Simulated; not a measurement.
Bulk modulus B0 (GPa) of solids drawn from the class of oxides, at two levels: PBE (PAW), and r²SCAN+rVV10 (PAW).

| solid | PBE | r²SCAN+rVV10 |
|---|---|---|
| anatase TiO₂ (metastable phase) | 173 | ? |
| rutile CrO₂ | 230 | 260 |
| cubic perovskite BaHfO₃ | 155 | 175 |
| rutile TiO₂ | 202 | 236 |
| rock-salt SrO | 84.6 | 96.7 |
| rock-salt CaO | 105 | ? |
| hematite (α-Fe2O3) | 170 | 214 |
| cubic perovskite KTaO₃ | 188 | 213 |

### Question
Estimate the withheld r²SCAN+rVV10 values from the other rows.

### Answer
One way: carry over the typical ratio. The ratios r²SCAN+rVV10 / PBE of the other rows, in order: 1.129, 1.130, 1.133, 1.143, 1.168, 1.259; median 1.1380. Anatase TiO₂ (metastable phase): 173 × 1.1380 = 197 GPa; the run gives 190 GPa. Rock-salt CaO: 105 × 1.1380 = 119 GPa; the run gives 120 GPa. The ratios spread from 1.129 to 1.259, so such an estimate is rough. Anatase TiO₂ (metastable phase) lies outside that spread.

Of 8 rows, r²SCAN+rVV10 is the larger in 8 and the smaller in 0.

The program's runs of these crystals have no spin polarisation, but for rutile CrO2, hematite (α-Fe2O3).

Density-functional runs with spin start from parallel moments for rutile CrO2, opposed moments for hematite (α-Fe2O3).

Spin–orbit coupling is left out, also for the solids with elements from indium on (cubic perovskite BaHfO3, cubic perovskite KTaO3); its size isn't shown.

In the program's fits of the non-cubic solids, shape and atoms are relaxed at each volume.

Each level is taken at its own relaxed cell. The program's density-functional and Hartree–Fock values are scalar-relativistic unless marked +SOC, with PAW data made under PBE.
